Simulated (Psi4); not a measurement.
# C2H2Cl2 (trans-1,2-dichloroethylene), step by step

Wanted: a geometry optimisation (PBEh-3c/def2-mSVP), then the harmonic vibrations, then the energy (MP2/cc-pVTZ) of C2H2Cl2 (trans-1,2-dichloroethylene). 

Program for the calculation: Psi4 1.11.

### 1 The structure to begin with

C2H2Cl2 has 6 atoms, charge 0, and is taken as a singlet. As SMILES, `Cl/C=C/Cl`. All atoms were displaced at random from a relaxed shape. The run starts from this shape.

Bond lengths: Cl1–C2 1.742 Å, C2–C3 1.320 Å, C3–Cl4 1.725 Å, C2–H5 1.003 Å, C3–H6 1.105 Å. Angles: Cl1–C2–C3 113.5°, C2–C3–Cl4 116.2°, Cl1–C2–H5 111.3°, C3–C2–H5 134.8°, C2–C3–H6 127.6°, Cl4–C3–H6 113.5°.

### 2 A structure relaxation at PBEh-3c/def2-mSVP (density fitting) (run 1)

Input file c2h2cl2.inp:

```
memory 1.6 GB

molecule {
  Cl     3.08289920    -0.42488980     2.34788077
  C      1.12435114    -0.49190894    -0.29733329
  C     -1.08972758     0.59558120     0.07864095
  Cl    -3.28158689     0.25731645    -2.31059459
  H      2.03025750    -1.19067864    -1.80815988
  H     -1.92532856     1.18650612     1.89961317
  units au
}

set geom_maxiter 60

E, wfn = optimize("pbeh-3c", return_wfn=True)
```

The run is started by

```
psi4 c2h2cl2.inp c2h2cl2.out -n 1
```

c2h2cl2.out:

```text
[...]
  Running in c1 symmetry.
[...]
  Nuclear repulsion =  178.112270478249087
[...]
  Multiplicity = 1
[...]
  Nalpha       = 24
  Nbeta        = 24
[...]
    Number of basis functions: 70
[...]
   @DF-RKS iter   1:  -996.52689294813479   -1.03609e-01   5.17632e-03 DIIS/ADIIS
[...]
   @DF-RKS iter   7:  -996.61049168045543   -2.84217e-12   5.29514e-09 DIIS
[...]
  @DF-RKS Final Energy:  -996.61049168045543
   => Energetics <=
    Nuclear Repulsion Energy =            176.4567357430428842
    One-Electron Energy =               -1724.5734011669837855
    Two-Electron Energy =                 590.9241522067252390
    DFT Exchange-Correlation Energy =     -39.4242298720972002
    Empirical Dispersion Energy =           0.0062514088574055
    VV10 Nonlocal Energy =                  0.0000000000000000
    Total Energy =                       -996.6104916804554250
[...]
  -Total Gradient:
     Atom            X                  Y                   Z
    ------   -----------------  -----------------  -----------------
       1        0.000007796446    -0.000004565425    -0.000004851079
       2       -0.000005114250     0.000013359988     0.000016406080
       3       -0.000022765114    -0.000002680933    -0.000012600544
       4       -0.000000175655     0.000007896621     0.000019581121
       5        0.000015025713    -0.000013450654    -0.000018666310
       6        0.000005288689    -0.000000580826     0.000000144832
[...]
```

Standard output:

```text
Optimizer: Optimization complete!
```

Wall time 44 s (1 thread of Intel Xeon Platinum 8259CL at 2.50GHz (Skylake/Cascade Lake), shared host); peak memory 0.48 GiB.

Steps, from the record of the run:

```tsv
step	energy from the first frame kept (eV)	largest force (eV/Å)
0	0.0000	5.2340
1	-0.3451	1.1327
2	-0.3736	0.4858
3	-0.3775	0.0993
4	-0.3779	0.0283
5	-0.3779	0.0014
```

After the run. Bond lengths: Cl1–C2 1.718 Å, C2–C3 1.323 Å, C3–Cl4 1.718 Å, C2–H5 1.081 Å, C3–H6 1.081 Å. Angles: Cl1–C2–C3 121.5°, C2–C3–Cl4 121.5°, Cl1–C2–H5 115.1°, C3–C2–H5 123.5°, C2–C3–H6 123.4°, Cl4–C3–H6 115.1°.

### 3 The harmonic vibrations at PBEh-3c/def2-mSVP (density fitting) (run 2)

Input file input.in:

```
memory 1600 MB

molecule molecule1 {
  0 1
  Cl     3.17914862    -0.41679044     2.36585396
  C      1.10227536    -0.47412851    -0.12784375
  C     -1.23609442     0.37766932     0.10203387
  Cl    -3.31316233     0.32055802    -2.39138227
  H      1.85322417    -1.24893511    -1.86276918
  H     -1.98669553     1.15235121     1.83708402
  units au
}

set globals {
  t                          400.0
  rotational_symmetry_number 2
}

e_tot, wfn = frequencies("pbeh-3c", return_wfn=True)
print_variables()
```

The run is started by

```
psi4 -n 1 input.in input.out
```

input.out:

```text
[...]
  Running in c1 symmetry.
[...]
  Nuclear repulsion =  176.456727620618182
[...]
  Multiplicity = 1
[...]
  Nalpha       = 24
  Nbeta        = 24
[...]
    Number of basis functions: 70
[...]
   @DF-RKS iter   1:  -996.53683209374549   -1.07398e-01   5.32929e-03 ADIIS/DIIS
[...]
   @DF-RKS iter  11:  -996.61048820231099   -1.02318e-12   1.76002e-09 DIIS
[...]
  @DF-RKS Final Energy:  -996.61048820231099
   => Energetics <=
    Nuclear Repulsion Energy =            176.4718863506298305
    One-Electron Energy =               -1724.6023093000098925
    Two-Electron Energy =                 590.9386018148228459
    DFT Exchange-Correlation Energy =     -39.4249302767727983
    Empirical Dispersion Energy =           0.0062632090190126
    VV10 Nonlocal Energy =                  0.0000000000000000
    Total Energy =                       -996.6104882023109894
[...]
  -Total Gradient:
     Atom            X                  Y                   Z
    ------   -----------------  -----------------  -----------------
       1       -0.000004076414    -0.000029586653    -0.000071879316
       2        0.000380725052    -0.000365482940    -0.000967207526
       3       -0.000408782800     0.000376292053     0.000971481815
       4        0.000011778277     0.000032883584     0.000086542088
       5       -0.000333151870     0.000393943819     0.000990571348
       6        0.000353562989    -0.000408071007    -0.001009494366
[...]
  ==> Harmonic Vibrational Analysis <==
[...]
  Freq [cm^-1]                 226.4272            253.3549            371.2608
[...]
  Freq [cm^-1]                 828.0971            871.5764            900.3183
[...]
  Freq [cm^-1]                 968.0380           1284.7369           1354.6367
[...]
  Freq [cm^-1]                1729.8133           3299.6858           3305.1938
[...]
```

Standard output:

```text
Warning: used thermodynamics relations inappropriate for low-frequency modes: ['226.4272' '253.3549' '371.2608']
```

It took 3.6 min on 1 thread of Intel Xeon Platinum 8259CL at 2.50GHz (Skylake/Cascade Lake), shared host; peak memory 0.47 GiB.

### 4 The energy at MP2/cc-pVTZ (density fitting, density fitting for correlation) (run 3)

Input file c2h2cl2.in:

```
memory 1.6 GB

molecule {
  0 1
  Cl     3.17914862    -0.41679044     2.36585396
  C      1.10227536    -0.47412851    -0.12784375
  C     -1.23609442     0.37766932     0.10203387
  Cl    -3.31316233     0.32055802    -2.39138227
  H      1.85322417    -1.24893511    -1.86276918
  H     -1.98669553     1.15235121     1.83708402
  units bohr
  symmetry c1
}

set basis cc-pVTZ
set freeze_core true

E, wfn = energy('mp2', return_wfn=True)
```

The run is started by

```
psi4 -n 1 c2h2cl2.in c2h2cl2.out
```

c2h2cl2.out:

```text
[...]
  Running in c1 symmetry.
[...]
  Nuclear repulsion =  176.456727620618182
[...]
  Multiplicity = 1
[...]
  Nalpha       = 24
  Nbeta        = 24
[...]
    Number of basis functions: 156
[...]
   @DF-RHF iter   1:  -995.89061074955157   -2.48867e-01   1.64402e-03 DIIS/ADIIS
[...]
   @DF-RHF iter  10:  -995.93359460263343   -3.00133e-11   7.05281e-09 DIIS
[...]
  @DF-RHF Final Energy:  -995.93359460263343
   => Energetics <=
    Nuclear Repulsion Energy =            176.4567276206181816
    One-Electron Energy =               -1724.5517615802134515
    Two-Electron Energy =                 552.1614393569617505
    Total Energy =                       -995.9335946026334341
[...]
 Multipole Moments:
 ------------------------------------------------------------------------------------
     Multipole            Electronic (a.u.)      Nuclear  (a.u.)        Total (a.u.)
 ------------------------------------------------------------------------------------
 L = 1.  Multiply by 2.5417464519 to convert [e a0] to [Debye]
 Dipole X            :         -0.0003032            0.0002684           -0.0000349
 Dipole Y            :          0.0001414           -0.0001736           -0.0000323
 Dipole Z            :         -0.0000275           -0.0000770           -0.0001044
 Magnitude           :                                                    0.0001147
[...]
```

Wall time 7.8 s (1 thread of Intel Xeon Platinum 8259CL at 2.50GHz (Skylake/Cascade Lake), shared host); peak memory 0.36 GiB.

### 5 Summary of results

| quantity | value |
| --- | --- |
| run 1, PBEh-3c/def2-mSVP: total energy at the end | -996.61049 Eh |
| run 1, PBEh-3c/def2-mSVP: dipole moment | 0.00 D |
| run 1, PBEh-3c/def2-mSVP: HOMO energy | -8.15 eV |
| run 1, PBEh-3c/def2-mSVP: LUMO energy | 0.23 eV |
| run 1, PBEh-3c/def2-mSVP: HOMO–LUMO gap | 8.38 eV |
| run 2, PBEh-3c/def2-mSVP: lowest harmonic wavenumber | 226 cm⁻¹ |
| run 2, PBEh-3c/def2-mSVP: highest harmonic wavenumber | 3305 cm⁻¹ |
| run 2, PBEh-3c/def2-mSVP: zero-point energy | 92.1 kJ/mol |
| run 2, PBEh-3c/def2-mSVP: ideal-gas entropy at 400 K (symmetry number 2 as used) | 73.8 cal/(mol K) |
| run 3, MP2/cc-pVTZ: total energy | -996.62968 Eh |
| run 3, MP2/cc-pVTZ: HOMO energy (Hartree–Fock orbitals) | -9.95 eV |
| run 3, MP2/cc-pVTZ: LUMO energy (Hartree–Fock orbitals) | 3.32 eV |
| run 3, MP2/cc-pVTZ: HOMO–LUMO gap (Hartree–Fock orbitals) | 13.27 eV |
| run 3, MP2/cc-pVTZ: correlation energy (12 core orbitals frozen) | -696.1 mEh |

**Reading.** The optimisation (run 1, PBEh-3c/def2-mSVP) took 6 steps and changed the energy by -0.378 eV. All 12 modes (run 2, PBEh-3c/def2-mSVP) are real, so the shape is a minimum at this level.
